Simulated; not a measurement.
Input file:

```yaml
crystal:
  periodic: [false, false, false]
  atoms:
    - {symbol: Si, position_ang: [0.000000, 0.000000, 0.000000]}
    - {symbol: As, position_ang: [0.000000, 0.000000, 1.858000]}
basis:
  gaussian: {orbitals: STO-3G}
total_charge: 1
magnetization: {spin_polarized: true, initial_magnetization: 1}
correlation: {method: mp2, electrons: all}
```

```sh
$ dft run in.yaml --threads 1 --pin off --events-out ev --progress --plain --max-ram 2393MiB
```

(1) What does the program do with this input?

## Answers

(1) Refused. The input was made wrong on purpose (multiplicity of wrong parity), so the run isn't a sound calculation of what was asked.
```
Error: a molecule whose nuclei and cores have a total charge of 47 cannot have a net charge of 1 together with 1 unpaired electrons
```

Cost: the MP2/STO-3G run behind this (2 atoms in its input) lasted 0.03 s of wall time on one thread of Intel Xeon Platinum 8488C. The host was shared with other jobs. The program was a development build.
